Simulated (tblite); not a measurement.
**One shape, several levels: C2H7Al (SMILES [CH3][AlH][CH3])**

We compute a comparison of 3 runs (GFN2-xTB, GFN1-xTB, IPEA1-xTB) of C2H7Al. The job is set up through a Python script.

Program for the calculation: tblite 0.8.0.

11 further runs of the same task are left out: 11 set aside as unsound or not needed.

## 1. The molecule

C2H7Al: 10 atoms, total charge 0, spin state singlet. As SMILES, `[CH3][AlH][CH3]`. One bond was lengthened or shortened from a relaxed shape.

Bond lengths: C1–Al2 1.954 Å, Al2–C3 1.954 Å, C1–H4 1.095 Å, C1–H5 1.092 Å, C1–H6 1.096 Å, Al2–H7 1.595 Å, C3–H8 1.093 Å, C3–H9 1.260 Å, C3–H10 1.096 Å. Some angles: C1–Al2–C3 121.2°, C1–Al2–H7 120.2°, C3–Al2–H7 118.5°, Al2–C1–H4 111.1°, Al2–C1–H5 113.4°, Al2–C1–H6 110.4°, Al2–C3–H8 113.4°, Al2–C3–H9 111.0°, Al2–C3–H10 110.5°, H4–C1–H5 108.0°.

## 2. Energy and forces at GFN2-xTB (run 1)

run.py

```python
import json
import numpy as np
from tblite.interface import Calculator
from tblite.interface import symbols_to_numbers

geometry = """
C     -1.263808     1.078412    -0.750984
Al     0.452092     0.176612    -0.504084
C      0.859192    -0.794188     1.142016
H     -2.098708     0.388012    -0.588884
H     -1.381708     1.523312    -1.741484
H     -1.385008     1.878512    -0.011284
H      1.560992     0.233612    -1.648884
H      0.024292    -0.825188     1.846316
H      1.201900    -1.980900     0.894300
H      1.711592    -0.336088     1.656816
"""
lines = [l.split() for l in geometry.strip().splitlines()]
symbols = [l[0] for l in lines]
numbers = np.array(symbols_to_numbers(symbols))
positions = np.array([l[1:4] for l in lines], float) / 0.529177210903

tb = Calculator("GFN2-xTB", numbers, positions, charge=0, uhf=0)
tb.set("verbosity", 0)
tb.set("accuracy", 0.1)
wfn = tb.singlepoint()

print(f"Energy: {wfn.get('energy') * 27.211386:.8f} eV")
eps = np.atleast_2d(wfn.get("orbital-energies")) * 27.211386
occ = np.atleast_2d(wfn.get("orbital-occupations"))
filled = occ.sum(axis=0) if eps.shape[0] == 1 else occ[0]
homo = np.nonzero(filled > 0.5)[0].max()
print("  MO   occupation   energy/eV")
for i in range(max(0, homo - 4), min(eps.shape[1], homo + 5)):
    print(f"{i + 1:4d} {filled[i]:10.4f} {eps[0, i]:12.4f}")
mu = wfn.get("dipole") * 2.541746
print(f"Dipole moment: {np.linalg.norm(mu):.4f} D, components " + " ".join(f"{c:.4f}" for c in mu))
q = wfn.get("charges")
g = wfn.get("gradient")
print("atom     charge      dE/dx        dE/dy        dE/dz   (Eh/bohr)")
for i, s in enumerate(symbols):
    print(f"{s:<2}{i + 1:<3} {q[i]:9.4f} {g[i, 0]:12.7f} {g[i, 1]:12.7f} {g[i, 2]:12.7f}")
print(f"gradient norm {np.linalg.norm(g):.6f} Eh/bohr")
out = {k: np.asarray(wfn.get(k)).tolist() for k in ("energy", "gradient", "charges", "dipole", "orbital-energies", "orbital-occupations")}
out.update(symbols=symbols, positions=(positions * 0.529177210903).tolist())
json.dump(out, open("results.json", "w"))
```

On the command line:

```sh
python run.py
```

The log of the run:

```text
Energy: -241.42164647 eV
  MO   occupation   energy/eV
   5     2.0000     -12.4622
   6     2.0000     -12.3753
   7     2.0000     -12.2206
   8     2.0000     -10.3235
   9     2.0000     -10.1028
  10     0.0000      -5.3489
  11     0.0000      -4.7483
  12     0.0000      -3.0485
  13     0.0000      -2.3306
Dipole moment: 1.5770 D, components -1.1106 0.1062 1.1146
atom     charge      dE/dx        dE/dy        dE/dz   (Eh/bohr)
C 1     -0.2189    0.0037132   -0.0033097    0.0003836
Al2      0.2810   -0.0104576    0.0030123    0.0107819
C 3     -0.1989   -0.0185437    0.0472379    0.0084894
H 4      0.0547    0.0011895   -0.0006817    0.0011089
H 5      0.0590    0.0026027   -0.0015207    0.0008414
H 6      0.0529    0.0016537   -0.0012066    0.0010886
H 7     -0.1680    0.0060042   -0.0002378   -0.0059579
H 8      0.0626   -0.0013410    0.0042641   -0.0005862
H 9      0.0247    0.0153114   -0.0529217   -0.0145604
H 10     0.0510   -0.0001324    0.0053640   -0.0015892
gradient norm 0.079345 Eh/bohr
```

Wall time 0.18 s (1 thread of Intel Xeon at 2.70GHz, shared host).

## 3. Energy and forces at GFN1-xTB (run 2)

xtb_job.py

```python
import json
import numpy as np
from tblite.interface import Calculator

symbols = ["C", "Al", "C", "H", "H", "H", "H", "H", "H", "H"]
numbers = np.array([6, 13, 6, 1, 1, 1, 1, 1, 1, 1])
positions = np.array([
    [-1.263808, 1.078412, -0.750984],
    [0.452092, 0.176612, -0.504084],
    [0.859192, -0.794188, 1.142016],
    [-2.098708, 0.388012, -0.588884],
    [-1.381708, 1.523312, -1.741484],
    [-1.385008, 1.878512, -0.011284],
    [1.560992, 0.233612, -1.648884],
    [0.024292, -0.825188, 1.846316],
    [1.201900, -1.980900, 0.894300],
    [1.711592, -0.336088, 1.656816],
]) / 0.529177210903

tb = Calculator("GFN1-xTB", numbers, positions, charge=0, uhf=0)
tb.set("verbosity", 0)
tb.set("accuracy", 0.1)
wfn = tb.singlepoint()

print(f"Energy: {wfn.get('energy') * 2625.4996:.8f} kJ/mol")
eps = np.atleast_2d(wfn.get("orbital-energies")) * 27.211386
occ = np.atleast_2d(wfn.get("orbital-occupations"))
filled = occ.sum(axis=0) if eps.shape[0] == 1 else occ[0]
homo = np.nonzero(filled > 0.5)[0].max()
print(f"HOMO {eps[0, homo]:.4f} eV")
if homo + 1 < eps.shape[1]:
    print(f"LUMO {eps[0, homo + 1]:.4f} eV, gap {eps[0, homo + 1] - eps[0, homo]:.4f} eV")
mu = wfn.get("dipole") * 2.541746
print(f"Dipole moment: {np.linalg.norm(mu):.4f} D, components " + " ".join(f"{c:.4f}" for c in mu))
q = wfn.get("charges")
g = wfn.get("gradient")
print("atom     charge      dE/dx        dE/dy        dE/dz   (Eh/bohr)")
for i, s in enumerate(symbols):
    print(f"{s:<2}{i + 1:<3} {q[i]:9.4f} {g[i, 0]:12.7f} {g[i, 1]:12.7f} {g[i, 2]:12.7f}")
print(f"gradient norm {np.linalg.norm(g):.6f} Eh/bohr")
out = {k: np.asarray(wfn.get(k)).tolist() for k in ("energy", "gradient", "charges", "dipole", "orbital-energies", "orbital-occupations")}
out.update(symbols=symbols, positions=(positions * 0.529177210903).tolist())
json.dump(out, open("results.json", "w"))
```

On the command line:

```sh
python xtb_job.py
```

The log of the run:

```text
Energy: -24258.25551443 kJ/mol
HOMO -11.1255 eV
LUMO -5.5211 eV, gap 5.6043 eV
Dipole moment: 1.3002 D, components -0.9079 0.1486 0.9188
atom     charge      dE/dx        dE/dy        dE/dz   (Eh/bohr)
C 1     -0.2299    0.0026068   -0.0015076   -0.0008241
Al2      0.3244   -0.0073020    0.0012738    0.0075876
C 3     -0.2088   -0.0173413    0.0510548    0.0103434
H 4      0.0480    0.0018781    0.0006294    0.0009637
H 5      0.0485    0.0027521   -0.0015833    0.0013048
H 6      0.0485    0.0006268   -0.0018714   -0.0000347
H 7     -0.1562    0.0011910    0.0001085   -0.0016180
H 8      0.0443    0.0001288    0.0040958   -0.0019321
H 9      0.0328    0.0166917   -0.0552970   -0.0141103
H 10     0.0484   -0.0012321    0.0030969   -0.0016804
gradient norm 0.082043 Eh/bohr
```

Run time: 0.2 s. Hardware: 1 thread of Intel Xeon at 2.70GHz, shared host.

## 4. Energy and gradient at IPEA1-xTB (run 3)

job.py

```python
"""IPEA1-xTB energy and gradient"""
import json
import numpy as np
from tblite.interface import Calculator

symbols = ["C", "Al", "C", "H", "H", "H", "H", "H", "H", "H"]
numbers = np.array([6, 13, 6, 1, 1, 1, 1, 1, 1, 1])
positions = np.array([  # bohr
    [-2.388251, 2.037903, -1.419154],
    [0.854330, 0.333748, -0.952581],
    [1.623638, -1.500798, 2.158097],
    [-3.965983, 0.733236, -1.112829],
    [-2.611050, 2.878642, -3.290928],
    [-2.617286, 3.549873, -0.021324],
    [2.949847, 0.441463, -3.115939],
    [0.045905, -1.559379, 3.489032],
    [2.271262, -3.743358, 1.689982],
    [3.234440, -0.635114, 3.130928],
])

calculator = Calculator("IPEA1-xTB", numbers, positions, charge=0, uhf=0)
calculator.set("accuracy", 0.1)
calculator.add("spin-polarization", 1.0)
wfn = calculator.singlepoint()

print(f"total energy: {wfn.get('energy') * 627.5095:.8f} kcal/mol")
eps = np.atleast_2d(wfn.get("orbital-energies")) * 27.211386
occ = np.atleast_2d(wfn.get("orbital-occupations"))
filled = occ.sum(axis=0) if eps.shape[0] == 1 else occ[0]
homo = np.nonzero(filled > 0.5)[0].max()
print("  MO   occupation   energy/eV")
for i in range(max(0, homo - 4), min(eps.shape[1], homo + 5)):
    print(f"{i + 1:4d} {filled[i]:10.4f} {eps[0, i]:12.4f}")
mu = wfn.get("dipole") * 2.541746
print(f"|mu|: {np.linalg.norm(mu):.4f} D, components " + " ".join(f"{c:.4f}" for c in mu))
q = wfn.get("charges")
g = wfn.get("gradient")
print("atom     charge      dE/dx        dE/dy        dE/dz   (Eh/bohr)")
for i, s in enumerate(symbols):
    print(f"{s:<2}{i + 1:<3} {q[i]:9.4f} {g[i, 0]:12.7f} {g[i, 1]:12.7f} {g[i, 2]:12.7f}")
print(f"gradient norm {np.linalg.norm(g):.6f} Eh/bohr")
out = {k: np.asarray(wfn.get(k)).tolist() for k in ("energy", "gradient", "charges", "dipole", "orbital-energies", "orbital-occupations")}
out.update(symbols=symbols, positions=(positions * 0.529177210903).tolist())
json.dump(out, open("results.json", "w"))
```

On the command line:

```sh
python job.py
```

The log of the run:

```text
------------------------------------------------------------
  cycle        total energy    energy error   density error
------------------------------------------------------------
      1     -9.932156790521  -1.0079219E+01   3.4503938E-01
      2     -9.975879212089  -4.3722422E-02   1.6347403E-01
      3     -9.957702282401   1.8176930E-02   1.1969841E-01
      4     -9.999088320772  -4.1386038E-02   6.3372457E-03
      5     -9.999235825819  -1.4750505E-04   2.9044149E-03
      6     -9.999319330432  -8.3504613E-05   4.1639151E-04
      7     -9.999320227406  -8.9697336E-07   1.7013278E-04
      8     -9.999320508914  -2.8150822E-07   3.8944383E-05
      9     -9.999320513504  -4.5897988E-09   1.6055799E-06
------------------------------------------------------------

 total:                                   0.007 sec
total energy: -6274.66861577 kcal/mol
  MO   occupation   energy/eV
   5     1.0000     -14.1020
   6     1.0000     -14.0328
   7     1.0000     -13.8633
   8     1.0000     -11.5742
   9     1.0000     -10.9228
  10     0.0000      -6.0380
  11     0.0000      -4.6621
  12     0.0000      -3.6461
  13     0.0000      -3.5206
|mu|: 1.4113 D, components -0.9930 0.2616 0.9681
atom     charge      dE/dx        dE/dy        dE/dz   (Eh/bohr)
C 1     -0.1364   -0.0099921    0.0042420   -0.0014045
Al2      0.2288   -0.0141706    0.0016058    0.0147172
C 3     -0.1269   -0.0223551    0.0643780    0.0270558
H 4      0.0327    0.0078513    0.0019229    0.0009761
H 5      0.0280    0.0077827   -0.0056149    0.0055336
H 6      0.0332    0.0039475   -0.0065612   -0.0021888
H 7     -0.1421    0.0082109    0.0006272   -0.0091777
H 8      0.0323    0.0020825    0.0068626   -0.0067303
H 9      0.0199    0.0213925   -0.0726857   -0.0219822
H 10     0.0306   -0.0047496    0.0052232   -0.0067993
gradient norm 0.112860 Eh/bohr
```

Run time: 0.16 s. Hardware: 1 thread of Intel Xeon at 2.70GHz, shared host.

## 5. All runs side by side

| run | level | spin polarization | energy (Eh) | dipole moment (D) | HOMO energy (eV) | LUMO energy (eV) | wall time |
| --- | --- | --- | --- | --- | --- | --- | --- |
| 1 | GFN2-xTB | – | -8.872082 | 1.58 | -10.10 | -5.35 | 0.18 s |
| 2 | GFN1-xTB | – | -9.239482 | 1.30 | -11.13 | -5.52 | 0.2 s |
| 3 | IPEA1-xTB | 1 | -9.999321 | 1.41 | -10.92 | -6.04 | 0.16 s |

## 6. Results

| quantity | value |
| --- | --- |
| run 3: total energy | -9.99932 Eh |
| run 3: dipole moment | 1.41 D |
| run 3: HOMO energy | -10.92 eV |
| run 3: LUMO energy | -6.04 eV |
| run 3: HOMO–LUMO gap | 4.88 eV |
| run 3: largest force on an atom | 4.057 eV/Å |

**Reading.** The dipole moment (its size) runs from 1.30 D (GFN1-xTB) to 1.58 D (GFN2-xTB). The HOMO–LUMO gap runs from 4.75 eV (GFN2-xTB) to 5.60 eV (GFN1-xTB). Force-field and semi-empirical energies have zeros of their own, so their totals don't compare. All runs together took 0.54 s, the longest 0.2 s.
